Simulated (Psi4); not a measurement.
# C3H4O (propargyl alcohol): M06-L/cc-pVDZ (sweep point 1)

What is the energy change on altering one bond length of C3H4O (propargyl alcohol) at M06-L/cc-pVDZ (sweep point 1)? 

Program for the calculation: Psi4 1.11.

## Step 1: The system as given

C3H4O has 8 atoms, charge 0, and is taken as a singlet. As SMILES, `C#CCO`. The shape is that of a PBE0-D4/def2-TZVP optimisation. This is one conformer, not always the lowest.

Bond lengths: C1–C2 1.200 Å, C2–C3 1.458 Å, C3–O4 1.410 Å, C1–H5 1.064 Å, C3–H6 1.099 Å, C3–H7 1.093 Å, O4–H8 0.961 Å. Angles: C1–C2–C3 178.1°, C2–C3–O4 113.4°, C2–C1–H5 179.3°, C2–C3–H6 108.8°, C2–C3–H7 109.6°, O4–C3–H6 111.4°, O4–C3–H7 106.3°, C3–O4–H8 108.1°, H6–C3–H7 107.1°.

## Step 2: The energy at M06-L/cc-pVDZ (sweep point 1)

Input file job.dat:

```
memory 1.6 GB

molecule {
  C     -0.636000     1.383820    -1.088110
  C     -0.111980     0.626580    -0.318250
  C      0.516910    -0.328850     0.585990
  O     -0.281560    -1.461500     0.847500
  H     -1.103180     2.063540    -1.761060
  H      1.495600    -0.613620     0.175390
  H      0.700350     0.146860     1.552640
  H     -0.580130    -1.816820     0.005890
  symmetry c1
}

set globals {
  basis                cc-pVDZ
  reference            rks
  puream               true
  scf_type             pk
  dft_radial_points    99
  dft_spherical_points 590
}

energy("m06-l")
```

Run with:

```console
psi4 -n 1 job.dat job.out
```

job.out:

```text
[...]
  Running in c1 symmetry.
[...]
  Nuclear repulsion =  102.524720575528065
[...]
  Multiplicity = 1
[...]
  Nalpha       = 15
  Nbeta        = 15
[...]
    Number of basis functions: 76
[...]
   @RKS iter   1:  -191.57009954622899   -3.43002e-01   9.25521e-03 DIIS/ADIIS
[...]
   @RKS iter  10:  -191.84424016098146   -5.11966e-09   1.66068e-07 DIIS
[...]
    Orbital Energies [Eh]
    ---------------------
    Doubly Occupied:
       1A    -18.979399     2A    -10.130626     3A    -10.064091
       4A    -10.058975     5A     -1.006440     6A     -0.736768
       7A     -0.659568     8A     -0.518613     9A     -0.473203
      10A     -0.434465    11A     -0.415957    12A     -0.325453
      13A     -0.265180    14A     -0.254155    15A     -0.238292
[...]
  @RKS Final Energy:  -191.84424016098146
   => Energetics <=
    Nuclear Repulsion Energy =            102.5247205755280646
    One-Electron Energy =                -462.4369159943145178
    Two-Electron Energy =                 194.3948054631824220
    DFT Exchange-Correlation Energy =     -26.3268502053774291
    Empirical Dispersion Energy =           0.0000000000000000
    VV10 Nonlocal Energy =                  0.0000000000000000
    Total Energy =                       -191.8442401609814567
[...]
 Multipole Moments:
 ------------------------------------------------------------------------------------
     Multipole            Electronic (a.u.)      Nuclear  (a.u.)        Total (a.u.)
 ------------------------------------------------------------------------------------
 L = 1.  Multiply by 2.5417464519 to convert [e a0] to [Debye]
 Dipole X            :         -0.7774512            0.9322443            0.1547931
 Dipole Y            :          0.0309231            0.0158752            0.0467982
 Dipole Z            :         -0.1836218           -0.2682528           -0.4518746
 Magnitude           :                                                    0.4799392
[...]
```

It took 32 s on 1 thread of Intel Xeon at 2.70GHz, shared host; peak memory 1.1 GiB.

## Step 3: The distorted shape at the same level

Input file input.in:

```
memory 1600 mb

molecule {
  C     -0.542559     1.247868    -0.953512
  C     -0.018539     0.490628    -0.183652
  C      0.610351    -0.464802     0.720588
  O     -0.188119    -1.597452     0.982098
  H     -1.103180     2.063540    -1.761060
  H      1.589041    -0.749572     0.309988
  H      0.793791     0.010908     1.687238
  H     -0.486689    -1.952772     0.140488
  symmetry c1
}

set globals {
  basis                cc-pVDZ
  puream               true
  scf_type             pk
  dft_radial_points    99
  dft_spherical_points 590
}

energy('m06-l')
print_variables()
```

Run with:

```console
psi4 input.in input.out -n 1
```

input.out:

```text
[...]
  Running in c1 symmetry.
[...]
  Nuclear repulsion =  101.802555917294782
[...]
  Multiplicity = 1
[...]
  Nalpha       = 15
  Nbeta        = 15
[...]
    Number of basis functions: 76
[...]
   @RKS iter   1:  -191.52447765980017   -3.44274e-01   9.52703e-03 DIIS/ADIIS
[...]
   @RKS iter  10:  -191.82230151246944   -5.51606e-09   1.81054e-07 DIIS
[...]
    Orbital Energies [Eh]
    ---------------------
    Doubly Occupied:
       1A    -18.978642     2A    -10.130093     3A    -10.074485
       4A    -10.063107     5A     -1.005684     6A     -0.735380
       7A     -0.656011     8A     -0.508314     9A     -0.452725
      10A     -0.421560    11A     -0.414891    12A     -0.324549
      13A     -0.264082    14A     -0.252976    15A     -0.237349
[...]
  @RKS Final Energy:  -191.82230151246944
   => Energetics <=
    Nuclear Repulsion Energy =            101.8025559172947823
    One-Electron Energy =                -461.0781639778214753
    Two-Electron Energy =                 193.7115964069562324
    DFT Exchange-Correlation Energy =     -26.2582898588989941
    Empirical Dispersion Energy =           0.0000000000000000
    VV10 Nonlocal Energy =                  0.0000000000000000
    Total Energy =                       -191.8223015124694371
[...]
 Multipole Moments:
 ------------------------------------------------------------------------------------
     Multipole            Electronic (a.u.)      Nuclear  (a.u.)        Total (a.u.)
 ------------------------------------------------------------------------------------
 L = 1.  Multiply by 2.5417464519 to convert [e a0] to [Debye]
 Dipole X            :         -0.7301654            0.8509573            0.1207919
 Dipole Y            :         -0.0374163            0.1341437            0.0967274
 Dipole Z            :         -0.1149942           -0.3853434           -0.5003376
 Magnitude           :                                                    0.5237219
[...]
```

It took 40 s on 1 thread of Intel Xeon at 2.70GHz, shared host; peak memory 1 GiB.

## Step 4: What came out

At M06-L/cc-pVDZ (sweep point 1):

```
                                                         quantity          value
                                        first shape: total energy  -191.84424 Eh
                                       first shape: dipole moment         1.22 D
                                         first shape: HOMO energy       -6.48 eV
                                         first shape: LUMO energy        0.10 eV
                                       first shape: HOMO–LUMO gap        6.58 eV
                                    distorted shape: total energy  -191.82230 Eh
                                   distorted shape: dipole moment         1.33 D
                                     distorted shape: HOMO energy       -6.46 eV
                                     distorted shape: LUMO energy        0.15 eV
                                   distorted shape: HOMO–LUMO gap        6.61 eV
energy change with the C1–H5 bond stretched from 1.064 to 1.277 Å       0.597 eV
```

What this shows: With the C1–H5 bond stretched from 1.064 to 1.277 Å the energy rises by 0.60 eV (57.6 kJ/mol). The first shape isn't relaxed at this level, so the change isn't measured from a minimum.
